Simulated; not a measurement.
The input, for the program:

```yaml
crystal:
  periodic: [false, false, false]
  atoms:
    - {symbol: Si, position_ang: [0.000000, -0.952326, 1.673657]}
    - {symbol: Ge, position_ang: [0.000000, 0.705118, 0.000000]}
    - {symbol: Si, position_ang: [0.000000, -0.952326, -1.673657]}
    - {symbol: H, position_ang: [0.000000, 2.255405, 0.000000]}
basis:
  gaussian: {orbitals: STO-3G}
magnetization: {spin_polarized: false, initial_magnetization: 5}
correlation: {active_space: {ras: {orbitals: [28, 5, 4], electrons: 81, max_holes: 2, max_particles: 2}, fixed_orbitals: true}}
output: {forces: true}
```

```sh
$ dft run in.yaml --threads 1 --pin off --events-out ev --progress --plain --max-ram 2393MiB
```

**Question.** How does this run end?

**Answer.** Stopped by an error. The input was made wrong on purpose (electron count of the space is wrong), so the run isn't a sound calculation of what was asked.
```
379 factors; integrals over basis functions are off by at most 3.7e-5 eV
mean field evaluation 1: about -71381.2944 eV, gradient 7.9e0 eV
mean field evaluation 2: about -71381.3165 eV, gradient 7.9e0 eV
mean field evaluation 4: about -71381.8712 eV, gradient 9.4e-1 eV
mean field evaluation 8: about -71381.8824 eV, gradient 1.1e-1 eV
mean field evaluation 16: about -71381.8829 eV, gradient 8.6e-5 eV
mean field evaluation 32: about -71381.2944 eV, gradient 7.9e0 eV
mean field evaluation 64: about -71382.3577 eV, gradient 2.4e0 eV
mean field evaluation 96: about -71381.8688 eV, gradient 1.2e-2 eV
mean field -71382.71660707 eV, -2623.2664503665 hartree, gradient 1.1e-6 eV, S^2 8.750000; 12 other end points of the search recorded, 0 dependent functions left out
reference -71382.71660707 eV, -2623.2664503665 hartree; 33, 28 occupied and 4, 9 virtual orbitals, 379 factors
Error: 81 electrons in 37 orbitals form no window around the highest filled level of the reference
```

The run behind this (4 atoms in its input) lasted 1.7 s of wall time on one thread of Arm Neoverse V2. The host was shared, so the time is rough. The program was a development build.
